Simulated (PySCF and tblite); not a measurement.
Molecule: C₄H₇FO, numbered as in [F:1][C@@H:2]1[CH2:3][CH2:4][O:5][CH2:6]1; H are named by their carrier, a and b as at the first point (Å):

```
F1       1.222    1.104    1.310
C2       0.810    0.704    0.055
C3      -0.708    0.855   -0.095
C4      -1.195   -0.597   -0.022
O5      -0.153   -1.357   -0.596
C6       1.051   -0.810   -0.117
H2       1.377    1.316   -0.651
H3a     -1.118    1.479    0.696
H3b     -0.948    1.291   -1.063
H4a     -2.101   -0.788   -0.596
H4b     -1.353   -0.897    1.024
H6a      1.838   -1.048   -0.832
H6b      1.309   -1.230    0.866
```

The ring 2–3–4–5–6 is held at Altona–Sundaralingam phase angles P (ν_j = ν_max cos(P + 144°(j − 2)), ν_j about the bond from ring atom j to j + 1, counted from 0) and the rest relaxed at GFN2-xTB. Energies: PBE0/pcSseg-1 + D3(BJ), IEF-PCM chloroform. Couplings: B3LYP/6-31G* with H pcJ-1 F pcJ-1, gas phase, for ¹H, ¹⁹F. Programs: tblite and PySCF.

Question: How do the most sensitive couplings change along the phase angle P?

Answer: 
```tsv
phase angle P °	³J(F1,H6a)	³J(F1,H3b)	³J(F1,H6b)	³J(F1,H3a)	³J(H3a,H4a)
0	13.7	27.6	33.2	29.1	0.3
72	-0.1	-0.1	13.8	26.1	9.0
144	11.7	-0.3	27.0	27.4	12.6
216	34.0	24.4	22.4	36.2	7.4
288	39.0	35.2	28.2	21.0	0.7
```
Values in Hz. Computed couplings to fluorine can be off by tens of per cent at such levels.

Question: Set ³J(H3a,H4a) against its H–C–C–H torsion.

Answer: 91°: 0.3 Hz, 95°: 0.7 Hz, 133°: 7.4 Hz, 138°: 9.0 Hz, 162°: 12.6 Hz.

Question: With the energies 0.61, 2.35, 1.96, 0.94, 0.55 kcal/mol at these points, what are the Boltzmann averages at 298 K?

Answer: ³J(F1,H6a) 27.4, ³J(F1,H3b) 28.4, ³J(F1,H6b) 28.5, ³J(F1,H3a) 27.2, ³J(H3a,H4a) 2.5 Hz, over these points alone; points not sampled, such as mirror images that interchange a and b, would even out couplings that symmetry makes equal.

Run time: the run behind this (13 atoms in its input) needed 3 min (wall time) on one thread of Arm Neoverse V1, with a peak memory of 0.81 GiB. The host was shared with other jobs, which can slow a run.
